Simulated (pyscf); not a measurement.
Single points on ωB97X-D3(BJ)/def2-SVP structures (PySCF, gas phase).

**Question.** Estimate by transition-state theory the rate constant of H₃C–O• (SMILES C[O]) + HO–OH (SMILES OO) → H₃C–O–OH (SMILES COO) + OH• (SMILES [OH]) (doublet surface; O–O broken, O–O formed) at 1200 K, with ωB97M-D3(BJ)/def2-TZVP energies (ideal gas, 1 atm, RRHO with modes under 100 cm⁻¹ raised to 100, one conformer, R ln 2 for rigid chiral ones; no tunnelling).

**Answer.** The electronic barrier is 25.4 kcal/mol and the thermal terms add +39.7, so ΔG‡ = 65.1 kcal/mol. With k_BT/h = 2.50e+13 s⁻¹ and RT = 2.385 kcal/mol, and a volume of 1.64e-19 cm³ per molecule at 1 atm, k = 5.8e-18 cm³ molecule⁻¹ s⁻¹. Wigner's tunnelling factor for 976i cm⁻¹ would be 1.06. A shift of 1 kcal/mol in the barrier changes k by a factor 1.5. On the reactant side the descent ends in a complex (not fully relaxed), 6.4 kcal/mol under the separated species and 32.1 kcal/mol under the saddle at ωB97X-D3(BJ)/def2-TZVP. On the product side the descent ends in a complex (not fully relaxed), 4.1 kcal/mol under the separated species and 22.5 kcal/mol under the saddle at ωB97X-D3(BJ)/def2-TZVP. H₃C–O• lies 7.0 kcal/mol over its isomer •H₂C–OH, and others may lie lower still (electronic energy, ωB97M-D3(BJ)). H₃C–O–OH lies 63.6 kcal/mol over its isomer HO–CH₂–OH, and others may lie lower still (electronic energy, ωB97M-D3(BJ)). One saddle was located; it need not be the lowest between these sides. The angle at the attacked O is 155°. An unrestricted DFT solution here is markedly spin-contaminated. The orbital near-degeneracy of the XH₃O or XH₃S radical is left out.
